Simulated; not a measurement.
System: Cl, charge 0, doublet.

Hartree-Fock and MP2 correlation energies in hartree. UHF or UKS for unpaired electrons; spin-orbit terms are left out. Correlated methods leave the cores frozen. No relativity.

```csv
basis,X,E(HF),"E(corr, MP2)"
cc-pV(T+d)Z,3,-459.48556,-0.15854
cc-pV(Q+d)Z,4,-459.48916,-0.17550
cc-pV(5+d)Z,5,-459.48973,withheld
```

Fit E(corr) = E∞ + A/X³ to X = 3 and 4, predict X = 5, and compare with the run.

A = (-0.15854 - (-0.17550))/(1/27 - 1/64) = 0.7921; E∞ = -0.17550 - A/64 = -0.18788; at X = 5, E∞ + A/125 = -0.18154. The run gave -0.18264, 1.10 mEh below the prediction. The same form on X = 4 and 5 gives E∞ = -0.19013, 2.25 mEh below the first estimate.
